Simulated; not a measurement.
**Rock-salt ScN: bulk modulus B0 by level of theory**

No measured value is used here.

| level (code) | value (GPa) | cell (Å³/atom) |
|---|---|---|
| LDA | 228 | 10.85 |
| PBE | 198 | 11.48 |
| PBEsol-D3(BJ) | 224 | 10.87 |
| r²SCAN+rVV10 | 217 | 11.31 |
| Hartree–Fock | 218 | 11.87 |

Each level is taken at its own relaxed cell. Cutoffs and k meshes differ between the levels. The program's density-functional and Hartree–Fock values are scalar-relativistic unless marked +SOC, with PAW data made under PBE.

The program is a quantum-chemistry and plane-wave code.
